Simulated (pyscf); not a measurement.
PySCF, gas phase, ωB97X-D3(BJ)/def2-SVP geometries.

Problem. For the elementary gas-phase step F–CH•–O–SiH₃ + HF -> F–CH(F)–O–SiH₃ + H• (doublet surface; F–H broken, C–F formed), what barrier and reaction energy does ωB97M-D3(BJ)/def2-TZVP give, measured from the separated reactants?

Solution. ΔE‡ = 265.9 kJ/mol, ΔE = +48.7 kJ/mol. Zero-point energy shifts the barrier by -3.7 kJ/mol. It is an atom transfer, with an imaginary mode of 1416i cm⁻¹. The same reactants have a lower exit, to O=CH–F + SiH₃• + HF (no saddle counted: cutting one bond, which may have a small barrier of its own, costs +97.8 kJ/mol at ωB97M-D3(BJ), against +265.9 kJ/mol here). This is the saddle that the search found; another between the same sides may lie lower. The angle at the transferred F is 59°: a side-on saddle, likely not the lowest.
